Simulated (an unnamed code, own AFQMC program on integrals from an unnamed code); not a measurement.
AFQMC on a folder of integrals that the unnamed code wrote.

```yaml
crystal:
  periodic: [false, false, false]
  atoms:
    - {symbol: C, position_ang: [-0.913860, -0.215204, 0.574808]}
    - {symbol: W, position_ang: [0.825808, 0.099265, -0.541614]}
    - {symbol: O, position_ang: [2.029900, -0.588756, 0.428913]}
    - {symbol: F, position_ang: [0.665550, -0.650773, -2.242526]}
    - {symbol: S, position_ang: [1.072399, 2.215544, -0.530344]}
    - {symbol: H, position_ang: [-0.831306, 0.189091, 1.595125]}
    - {symbol: H, position_ang: [-1.074187, -1.306538, 0.642563]}
    - {symbol: H, position_ang: [-1.774306, 0.257361, 0.073066]}
basis:
  gaussian: {orbitals: def2-SVP}
magnetization: {spin_polarized: false}
correlation: {method: ccsd_t, electrons: outside_noble_gas, hamiltonian_folder: ham}
```

```sh
$ dft run in.yaml --threads 1 --pin off --events-out ev --progress --plain --max-ram 24576MiB --backend cuda --devices 0, --max-vram 18GiB
```

Options of the walk:

```
--method phaseless --trial cisd --walkers 3100 --populations 20 --least-time 60 --time-step 0.005 --steps-per-block 50 --equilibration-blocks 40 --max-blocks 4000 --target-error 0.00034 --factor-cut 1e-05 --seed 7380 --release-times 0.24,0.48,0.8,1.2 --release-step 0.04 --release-every 5 --taylor-order 6
```

Times are imaginary, in 1/Eh. The walk had a cap of 365 s. With eight or more populations the least sampling time is a fifth of least-time, and the error comes from their spread. Core potentials past Kr, no spin–orbit coupling.

Output of the walk:

```
orbitals 95  electrons 16 16  factors 818 of 1031
reference energy -677.62856515 Eh
CCSD correlation -0.88245478 Eh in 16 cycles, weight of the determinant in the CISD state 0.7271
energy of the start -678.511020 Eh
 block  time / (1/Eh)  mean weight  energy / Eh
     1     0.250  0.9989  -678.471647
     2     0.500  0.9997  -678.496125
     3     0.750  1.0000  -678.515273
     4     1.000  1.0003  -678.527085
     5     1.250  1.0002  -678.534434
     9     2.250  1.0000  -678.553262
    25     6.250  1.0000  -678.557678
    31     7.750  0.9999  -678.551412
    49    12.250  0.9999  -678.557632
    73    18.250  1.0004  -678.556285
    97    24.250  1.0008  -678.563284
   121    30.250  0.9999  -678.562124
   145    36.250  1.0005  -678.558567
   169    42.250  0.9990  -678.558355
   193    48.250  1.0003  -678.563845
   199    49.750  1.0004  -678.566981
   217    54.250  0.9999  -678.559777
   235    58.750  1.0003  -678.565346
error from the spread of 20 populations
released: time / (1/Eh)  energy / Eh  error  mean overlap
  0.24  -678.559129  0.000731  0.9949
  0.48  -678.558915  0.000846  0.9926
  0.80  -678.558327  0.000797  0.9867
  1.20  -678.556018  0.001149  0.9870
energy -678.559037 +/- 0.000715 Eh
(rows thinned)
```

The run passed its tests (sampling time, drift between the halves within three errors, error under three times the target), which doesn't prove that it has relaxed, ending at its cap on processor time.

Against this walk (error 19.5 meV) on the same determinant: CCSD(T) 129.6 meV higher. The error is statistical and leaves out the bias of the constraint. None of these is a sure reference here. The released energies rise steadily instead of settling (meV from the phaseless value at times in 1/Eh: -2 ± 20 at 0.24, 3 ± 23 at 0.48, 19 ± 22 at 0.80, 82 ± 31 at 1.20), so they give no level.

Cautions: constraint bias not in the error; error above the target (19.5 against 9.3 meV); no spin-orbit coupling; outer-core shells of the metal frozen.

The walk took 6.1 min on 1 × NVIDIA H100 80GB HBM3 with 2 threads of AMD EPYC 7R13 Processor (Zen 3), on a shared host (the card was shared). The log's last line is the phaseless energy.
